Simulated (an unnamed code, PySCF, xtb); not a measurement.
Pair of molecules: H2O (SMILES O) (first 3 atoms) with C2H4 (SMILES C=C); geometry from B3LYP-D3(BJ)/def2-TZVP.
(charge 0, multiplicity 1):
```xyz
9

O      0.13675     0.07344    -0.50662
H     -0.67680     0.52213    -0.75764
H      0.11648     0.04018     0.45891
C     -0.31494    -0.58444     2.81457
C      0.31339     0.58295     2.86478
H     -1.39443    -0.65328     2.87639
H      0.22484    -1.51825     2.71352
H      1.39300     0.65216     2.80696
H     -0.22673     1.51626     2.96956
```

Interaction energies are E(AB) − E(A) − E(B) at the monomers' geometry in the complex; basis-set methods are counterpoise corrected. Rows marked so take none.

Cores are frozen in the correlated methods. CBS(a, b) extrapolates the correlation energy as X⁻³ and adds the Hartree–Fock energy of set b. Rows in 3-21G, 6-31G* carry no dispersion term and start afresh at each structure (6-31G* with six Cartesian d functions). MP2/6-31G* freezes PySCF's default core.

Codes used: the unnamed code with Gaussian orbitals; PySCF for 3-21G rows, 6-31G* rows, the dispersion terms; xtb for the GFN methods. Values without a source in brackets are computed.

```json
[
 {"level": "GFN-FF", "interaction energy (meV)": "-115.6"},
 {"level": "HF/6-31G* (no counterpoise)", "interaction energy (meV)": "-81.4"},
 {"level": "BP86/6-31G* (no counterpoise)", "interaction energy (meV)": "-112.9"},
 {"level": "revPBE-D3(BJ)/def2-TZVPPD", "interaction energy (meV)": "-118.4"},
 {"level": "r2SCAN-D3(BJ)/def2-TZVPPD", "interaction energy (meV)": "-127.3"},
 {"level": "B3LYP/3-21G (no counterpoise)", "interaction energy (meV)": "?"},
 {"level": "MP2/6-31G* (no counterpoise)", "interaction energy (meV)": "?"},
 {"level": "MP2/aug-cc-pVTZ", "interaction energy (meV)": "-107.9"},
 {"level": "MP2/CBS(aug-cc-pVTZ, aug-cc-pVQZ) + ΔCCSD(T)/aug-cc-pVDZ", "interaction energy (meV)": "-106.0"}
]
```

Question: What belongs in the gaps?

Answer: 
- B3LYP/3-21G (no counterpoise), interaction energy (meV): -149.6
- MP2/6-31G* (no counterpoise), interaction energy (meV): -136.0
